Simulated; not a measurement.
Relaxing curium (dhcp)

Level of theory: DFT, revPBE, plane waves (420 eV) with PAW, scalar-relativistic. (PAW data from PBE, frozen cores regenerated.)

k-point mesh 10×10×3, Fermi-Dirac smearing 0.05 eV, starting moments 7.00 ×4 μB. The volume is held at 106.0 % of the element's usual volume; shape and atoms relax.

Starting structure:

```cif
data_structure
_symmetry_space_group_name_H-M 'P 1'
_symmetry_Int_Tables_number 1
_cell_length_a 3.5562
_cell_length_b 3.5562
_cell_length_c 11.6144
_cell_angle_alpha 90.000
_cell_angle_beta 90.000
_cell_angle_gamma 120.000
_cell_volume 127.20
loop_
_atom_site_label
_atom_site_type_symbol
_atom_site_fract_x
_atom_site_fract_y
_atom_site_fract_z
_atom_site_occupancy
Cm1 Cm 0.00000 0.00000 0.00000 1
Cm2 Cm 0.00000 0.00000 0.50000 1
Cm3 Cm 0.33333 0.66667 0.25000 1
Cm4 Cm 0.66667 0.33333 0.75000 1
```

Question: What cell and pressure does it end with?

Answer: P6_3/mmc (spin ignored) with a = 3.567 Å, c = 11.547 Å (c/a = 3.238), at 0.3 GPa.

Question: How much energy does the relaxation gain?

Answer: 0.4 meV per atom.

Question: Which magnetic state does it end in?

Answer: ferromagnetic, net 7.00 μB per atom; moments 6.84 ×2, 6.83 ×2 μB.

The f occupation was not exhaustively searched.

The revPBE relaxation behind this (4 atoms in its input) took 15 s (wall time) on 4 threads (processor not recorded). The program was a development build.
